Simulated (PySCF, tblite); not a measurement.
# C3H4ClN: diradical character, part 4 of 4

tblite 0.8.0 and PySCF 2.14.0. Atoms count from 0.

## 19. Diradical character: HF/def2-SVPD, geometry of multiplicity 1

The job: settings as JSON, then the geometry in Å.

```
{"job": {"kind": "bs", "xc": "HF", "basis": "def2-SVPD", "rks": true, "grid": 1, "x2c": false}, "charge": 0, "high_spin_multiplicity": 3}
N      0.124496     1.597978     0.004322
C      0.032543     0.308306    -0.004560
C     -1.181937    -0.468869     0.121341
C      1.226863    -0.508079    -0.151681
Cl     2.748141     0.195479    -0.311032
H     -0.806408     2.008562     0.115150
H     -2.143083     0.038099     0.236976
H     -1.170717    -1.560717     0.103642
H      1.197123    -1.598773    -0.164519
```

Level: HF/def2-SVPD high-spin, broken-symmetry and restricted single points, gas phase.

Output:

```text
high-spin state, multiplicity 3
final grid: 36864 points
cycle   1  E = -629.4127561286  dE =  8.418e-01  |g| = 3.981e-01  |ddm| = 3.155e+00
cycle   2  E = -629.5049634925  dE = -9.221e-02  |g| = 2.368e-01  |ddm| = 1.172e+00
cycle   3  E = -629.5358541154  dE = -3.089e-02  |g| = 7.229e-02  |ddm| = 7.010e-01
cycle   4  E = -629.5440065633  dE = -8.152e-03  |g| = 3.851e-02  |ddm| = 2.167e-01
cycle   5  E = -629.5469320009  dE = -2.925e-03  |g| = 2.375e-02  |ddm| = 1.265e-01
cycle   6  E = -629.5487753069  dE = -1.843e-03  |g| = 1.035e-02  |ddm| = 1.182e-01
cycle   7  E = -629.5490798280  dE = -3.045e-04  |g| = 4.115e-03  |ddm| = 5.164e-02
cycle   8  E = -629.5491268768  dE = -4.705e-05  |g| = 1.790e-03  |ddm| = 1.793e-02
cycle   9  E = -629.5491361686  dE = -9.292e-06  |g| = 6.732e-04  |ddm| = 8.323e-03
cycle  10  E = -629.5491373148  dE = -1.146e-06  |g| = 2.891e-04  |ddm| = 3.012e-03
cycle  11  E = -629.5491374870  dE = -1.722e-07  |g| = 1.105e-04  |ddm| = 1.326e-03
cycle  12  E = -629.5491375095  dE = -2.254e-08  |g| = 3.979e-05  |ddm| = 5.088e-04
cycle  13  E = -629.5491375120  dE = -2.441e-09  |g| = 1.959e-05  |ddm| = 1.641e-04
converged SCF energy = -629.5491375120

broken-symmetry state, M_S = 0, start: spins of the second site flipped
final grid: 36864 points
cycle   1  E = -629.5079659335  dE = -3.717e-02  |g| = 7.726e-02  |ddm| = 3.464e-01
cycle   2  E = -629.5175227144  dE = -9.557e-03  |g| = 4.056e-02  |ddm| = 2.319e-01
cycle   3  E = -629.5203032048  dE = -2.780e-03  |g| = 2.927e-02  |ddm| = 1.161e-01
cycle   4  E = -629.5215281885  dE = -1.225e-03  |g| = 7.824e-03  |ddm| = 1.178e-01
cycle   5  E = -629.5216461102  dE = -1.179e-04  |g| = 4.424e-03  |ddm| = 2.400e-02
cycle   6  E = -629.5216996107  dE = -5.350e-05  |g| = 2.894e-03  |ddm| = 1.729e-02
cycle   7  E = -629.5217355232  dE = -3.591e-05  |g| = 2.703e-03  |ddm| = 1.070e-02
cycle   8  E = -629.5217599289  dE = -2.441e-05  |g| = 2.664e-03  |ddm| = 6.907e-03
cycle   9  E = -629.5217703997  dE = -1.047e-05  |g| = 2.666e-03  |ddm| = 2.919e-03
cycle  10  E = -629.5217227282  dE =  4.767e-05  |g| = 2.631e-03  |ddm| = 1.322e-02
[... 15 cycles left out ...]
cycle  26  E = -629.5212960162  dE =  3.734e-05  |g| = 5.315e-03  |ddm| = 1.379e-02
cycle  27  E = -629.5212840237  dE =  1.199e-05  |g| = 4.789e-03  |ddm| = 6.489e-03
cycle  28  E = -629.5212566223  dE =  2.740e-05  |g| = 4.179e-03  |ddm| = 1.265e-02
cycle  29  E = -629.5212538760  dE =  2.746e-06  |g| = 4.297e-03  |ddm| = 9.841e-04
cycle  30  E = -629.5212330795  dE =  2.080e-05  |g| = 4.231e-03  |ddm| = 8.627e-03
cycle  31  E = -629.5214336119  dE = -2.005e-04  |g| = 5.830e-03  |ddm| = 7.787e-02
cycle  32  E = -629.5205520400  dE =  8.816e-04  |g| = 8.984e-03  |ddm| = 3.474e-01
cycle  33  E = -629.5210823565  dE = -5.303e-04  |g| = 5.180e-03  |ddm| = 2.053e-01
cycle  34  E = -629.5210483099  dE =  3.405e-05  |g| = 4.802e-03  |ddm| = 1.869e-02
cycle  35  E = -629.5210846150  dE = -3.631e-05  |g| = 5.222e-03  |ddm| = 2.004e-02
SCF not converged, last energy = -629.5210846150
restart with level shift 0.3
final grid: 36864 points
cycle   1  E = -629.4992207554  dE = -2.843e-02  |g| = 8.760e-02  |ddm| = 2.606e-01
cycle   2  E = -629.5112098455  dE = -1.199e-02  |g| = 5.706e-02  |ddm| = 1.694e-01
cycle   3  E = -629.5190797129  dE = -7.870e-03  |g| = 2.795e-02  |ddm| = 1.800e-01
cycle   4  E = -629.5210458928  dE = -1.966e-03  |g| = 1.404e-02  |ddm| = 9.339e-02
cycle   5  E = -629.5215405941  dE = -4.947e-04  |g| = 6.854e-03  |ddm| = 3.917e-02
cycle   6  E = -629.5216790214  dE = -1.384e-04  |g| = 3.936e-03  |ddm| = 2.631e-02
cycle   7  E = -629.5217244068  dE = -4.539e-05  |g| = 2.943e-03  |ddm| = 1.271e-02
cycle   8  E = -629.5217568121  dE = -3.241e-05  |g| = 2.602e-03  |ddm| = 9.500e-03
cycle   9  E = -629.5217876329  dE = -3.082e-05  |g| = 2.500e-03  |ddm| = 8.854e-03
cycle  10  E = -629.5218158643  dE = -2.823e-05  |g| = 2.474e-03  |ddm| = 7.891e-03
...
cycle  60  E = -629.5209054852  dE =  1.235e-04  |g| = 4.463e-03  |ddm| = 5.925e-02
cycle  61  E = -629.5210033452  dE = -9.786e-05  |g| = 2.402e-03  |ddm| = 4.801e-02
cycle  62  E = -629.5210685595  dE = -6.521e-05  |g| = 2.694e-03  |ddm| = 3.603e-02
cycle  63  E = -629.5211135673  dE = -4.501e-05  |g| = 2.419e-03  |ddm| = 2.174e-02
cycle  64  E = -629.5211180871  dE = -4.520e-06  |g| = 1.836e-03  |ddm| = 3.590e-03
cycle  65  E = -629.5210632696  dE =  5.482e-05  |g| = 2.544e-03  |ddm| = 2.840e-02
cycle  66  E = -629.5212136865  dE = -1.504e-04  |g| = 4.143e-03  |ddm| = 8.119e-02
cycle  67  E = -629.5211596629  dE =  5.402e-05  |g| = 2.371e-03  |ddm| = 3.468e-02
cycle  68  E = -629.5211204603  dE =  3.920e-05  |g| = 2.245e-03  |ddm| = 1.962e-02
cycle  69  E = -629.5209942613  dE =  1.262e-04  |g| = 4.177e-03  |ddm| = 6.076e-02
cycle  70  E = -629.5208799837  dE =  1.143e-04  |g| = 4.488e-03  |ddm| = 5.520e-02
SCF not converged, last energy = -629.5208799837

<S^2> high spin = 2.2035, broken symmetry = 1.0250
E(HS) - E(BS) = -6201.81 cm-1
J_noodleman = 6201.81 cm-1
J_unprojected = 3100.91 cm-1
J_yamaguchi = 5262.46 cm-1

restricted closed-shell singlet
final grid: 36864 points
cycle   1  E = -629.4191930205  dE = -2.943e-02  |g| = 3.041e-01  |ddm| = 1.915e+00
cycle   2  E = -629.4296548008  dE = -1.046e-02  |g| = 2.364e-01  |ddm| = 1.497e+00
cycle   3  E = -629.4425808852  dE = -1.293e-02  |g| = 1.991e-02  |ddm| = 5.861e-01
cycle   4  E = -629.4427635498  dE = -1.827e-04  |g| = 1.141e-02  |ddm| = 6.510e-02
cycle   5  E = -629.4428499556  dE = -8.641e-05  |g| = 3.973e-03  |ddm| = 3.264e-02
cycle   6  E = -629.4428626608  dE = -1.271e-05  |g| = 1.961e-03  |ddm| = 1.430e-02
cycle   7  E = -629.4428681202  dE = -5.459e-06  |g| = 1.283e-03  |ddm| = 1.027e-02
cycle   8  E = -629.4428700262  dE = -1.906e-06  |g| = 7.842e-04  |ddm| = 6.492e-03
cycle   9  E = -629.4428708935  dE = -8.673e-07  |g| = 3.615e-04  |ddm| = 5.186e-03
cycle  10  E = -629.4428710795  dE = -1.859e-07  |g| = 1.009e-04  |ddm| = 2.960e-03
cycle  11  E = -629.4428710924  dE = -1.290e-08  |g| = 3.146e-05  |ddm| = 8.577e-04
cycle  12  E = -629.4428710932  dE = -8.480e-10  |g| = 5.456e-06  |ddm| = 2.706e-04
converged SCF energy = -629.4428710932
```

Run time: 19 s. Hardware: 1 thread of Arm Neoverse V1, shared host; peak memory 0.47 GiB.

Diagnosis: the SCF of the broken-symmetry state did not converge, so J is no result here.

## 20. Diradical character: CASSCF and SC-NEVPT2/6-31G, X2C (4,4), geometry of multiplicity 1

The job, as its differences from that of step 19:

```diff
@@ -1,2 +1,2 @@
-{"job": {"kind": "bs", "xc": "HF", "basis": "def2-SVPD", "rks": true, "grid": 1, "x2c": false}, "charge": 0, "high_spin_multiplicity": 3}
+{"job": {"kind": "cas", "basis": "6-31G", "active": "natural", "max": 8, "x2c": true, "xc": "BHandHLYP"}, "charge": 0, "high_spin_multiplicity": 3}
 N      0.124496     1.597978     0.004322
```

With the program's defaults for keys left out, this is: CASSCF and SC-NEVPT2/6-31G spin states, scalar X2C, gas phase.

Output:

```text
start orbitals: natural orbitals of the high-spin BHandHLYP determinant (converged)
active space: 4 electrons in 4 orbitals, 21 closed; orbitals optimised for multiplicities 3 1
macro   0  E = -631.0016502368  dE =  0.000e+00  |g| = 4.096e-01
macro   1  E = -631.0085361249  dE = -6.886e-03  |g| = 6.939e-02
macro   2  E = -631.0090545891  dE = -5.185e-04  |g| = 2.816e-02
macro   3  E = -631.0091166553  dE = -6.207e-05  |g| = 8.530e-03
macro   4  E = -631.0091291542  dE = -1.250e-05  |g| = 3.424e-03
macro   5  E = -631.0091299185  dE = -7.643e-07  |g| = 9.186e-04
macro   6  E = -631.0091300190  dE = -1.005e-07  |g| = 1.912e-04
macro   7  E = -631.0091300249  dE = -5.931e-09  |g| = 8.101e-05
CASSCF converged, mean energy = -631.0091300249
2S+1 = 3  root 0  E(CAS) = -631.01920283  E(NEVPT2) = -631.37454502  occupations 1.908 1.002 1.000 0.090
2S+1 = 3  root 1  E(CAS) = -630.84377663  E(NEVPT2) = -631.19682658  occupations 1.351 1.212 1.000 0.437
2S+1 = 1  root 0  E(CAS) = -630.99905722  E(NEVPT2) = -631.35729100  occupations 1.917 1.225 0.781 0.078
2S+1 = 1  root 1  E(CAS) = -630.94137031  E(NEVPT2) = -631.30794600  occupations 1.915 1.043 0.957 0.085
2S+1 = 1  root 2  E(CAS) = -630.75781335  E(NEVPT2) = -631.24995217  occupations 1.878 1.170 0.876 0.076
D(spin-spin) = -0.0452 cm-1, E/D = 0.136
D(spin-orbit) = 0.0000 cm-1, D(total) = -0.0452 cm-1, E/D = 0.136
```

It took 3.5 s on 1 thread of Arm Neoverse V1, shared host; peak memory 0.43 GiB.

From this job:

```csv
quantity,value
J (CASSCF),2211 cm⁻¹
J (NEVPT2),1893 cm⁻¹
low less high spin (NEVPT2),10.8 kcal/mol
diradical index y0,0.78
zero-field D,-0.045 cm⁻¹
```

## 21. The levels compared

J for H = −2J S1·S2; the gap is low spin less high spin (projected; unprojected where the broken-symmetry state collapsed; or NEVPT2):

```
step                                  level                    geometry  J (cm⁻¹)  gap (kcal/mol)   time
   5    CASSCF and SC-NEVPT2/def2-SVP (2,2)  geometry of multiplicity 3       748             4.3  2.7 s
   6    CASSCF and SC-NEVPT2/def2-SVP (4,4)  geometry of multiplicity 3      2626            15.0  1.6 s
   8                            HF/def2-SVP  geometry of multiplicity 3      7411            46.8  1.9 s
   9                     CAM-B3LYP/def2-SVP  geometry of multiplicity 3      3278            19.2  9.7 s
  10                         B3LYP/def2-SVP  geometry of multiplicity 3      2485            14.4  7.9 s
  11                           HF/def2-SVPD  geometry of multiplicity 3      6958            44.0  7.7 s
  12  CASSCF and SC-NEVPT2/6-31G, X2C (4,4)  geometry of multiplicity 3      2823            16.1  3.2 s
  13    CASSCF and SC-NEVPT2/def2-SVP (2,2)  geometry of multiplicity 1       219             1.3  2.8 s
  14    CASSCF and SC-NEVPT2/def2-SVP (4,4)  geometry of multiplicity 1      1664             9.5  1.6 s
  17                     CAM-B3LYP/def2-SVP  geometry of multiplicity 1      2051            12.0  9.4 s
  18                         B3LYP/def2-SVP  geometry of multiplicity 1      1399             8.1  7.7 s
  20  CASSCF and SC-NEVPT2/6-31G, X2C (4,4)  geometry of multiplicity 1      1893            10.8  3.5 s
```

CASSCF times leave out a start SCF that an earlier step had already made.

## 22. What came out

The summary covers parts 1 to 4.

```
                                                                                             quantity                                                                        value
                 J (CASSCF) (step 5, CASSCF and SC-NEVPT2/def2-SVP (2,2), geometry of multiplicity 3)                                                                     893 cm⁻¹
                 J (NEVPT2) (step 5, CASSCF and SC-NEVPT2/def2-SVP (2,2), geometry of multiplicity 3)                                                                     748 cm⁻¹
low less high spin (NEVPT2) (step 5, CASSCF and SC-NEVPT2/def2-SVP (2,2), geometry of multiplicity 3)                                                                 4.3 kcal/mol
         diradical index y0 (step 5, CASSCF and SC-NEVPT2/def2-SVP (2,2), geometry of multiplicity 3)                                                                         0.70
                                                                       J (geometry of multiplicity 3)         748 (CASSCF and SC-NEVPT2/def2-SVP (2,2)) to 7411 cm⁻¹ (HF/def2-SVP)
                                                                       J (geometry of multiplicity 1)  219 (CASSCF and SC-NEVPT2/def2-SVP (2,2)) to 2051 cm⁻¹ (CAM-B3LYP/def2-SVP)
                relaxed multiplicity 1 less 3 (PBE0-D3(BJ)/def2-SVP, unprojected, ⟨S²⟩ 0.93 and 2.04)                                                                 7.2 kcal/mol
                                                                                                 runs                                           2 failed, 0 ended on unsound input
```

What this shows: Step 7 is set aside for J and the spin gap: the orbitals were optimised for multiplicity 1 alone, so the other state lies too high. In steps 8, 11 the high-spin state is spin-contaminated, so J is rough. The spin gap (geometry of multiplicity 3) runs from 4.3 to 46.8 kcal/mol over the levels; with a spread this wide they need not describe the same pair of states. The levels (geometry of multiplicity 3) with a meaningful J put the high-spin state lower (ferromagnetic coupling), from 748 to 7411 cm⁻¹. The spin gap (geometry of multiplicity 1) runs from 1.3 to 12.0 kcal/mol over the levels; with a spread this wide they need not describe the same pair of states. The levels (geometry of multiplicity 1) with a meaningful J put the high-spin state lower (ferromagnetic coupling), from 219 to 2051 cm⁻¹.
